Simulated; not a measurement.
Compare A (`C=C=CN`) with its isomer B (`CC1C=N1`).

Computed with an electronic-structure code on PBE0-D4/def2-TZVP structures; ΔE is electronic, products minus reactants. CCSD(T)/CBS adds triple-zeta CCSD(T) − MP2 to the extrapolated MP2 energy (def2 sets, frozen cores). DFT in def2-TZVPP. B3LYP here is the variant with VWN-RPA as its local correlation; programs differ in this. One conformer a species, not always the lowest.

Question: Which is lower in electronic energy at CCSD(T)/CBS, and by how much? (Best estimate.)

Answer: The calculation gave: A, by 26.0 kJ/mol.

Question: Give E(B) − E(A) in kJ/mol with B3LYP-D4, B3LYP, PBE0-D4, PBE-D4, HF/def2-TZVPP, CCSD/def2-TZVPP, B2PLYP. (Estimate.)

Answer: Computed: B3LYP-D4 46.1, B3LYP 47.1, PBE0-D4 29.4, PBE-D4 35.0, HF/def2-TZVPP 37.4, CCSD/def2-TZVPP 23.1, B2PLYP 34.1. None reverses the order clearly.

Question: Does the order hold for the free energy at 298.15 K (harmonic terms from PBE0-D4)? (An estimate is asked.)

Answer: The calculation gave: Yes: G(B) − G(A) = +25.9 kJ/mol, for one conformer each.

Largest T1 diagnostic: 0.012.

In def2-TZVPP, CCSD(T) changes the Hartree–Fock value by −15.6 kJ/mol (the triples alone add −1.4 kJ/mol) and MP2 changes it by −25.8 kJ/mol. From PBE to PBE0 (25 % exact exchange), in def2-TZVPP and without D4, E(B) − E(A) moves by −5.8 kJ/mol.

Wall-clock times of runs on species here (9 atoms): PBE-D4/def2-TZVPP single point (2 runs), 2.3 to 2.4 s each; B3LYP-D4/def2-TZVPP single point (2 runs), 3.1 to 3.2 s each; PBE0-D4/def2-TZVP relaxation (2 runs), 18 to 34 s each; PBE0-D4/def2-TZVP vibrational analysis (2 runs), 97 to 98 s each. They ran on 2 threads of Arm Neoverse V1. The hosts were shared, and the program was a development build.
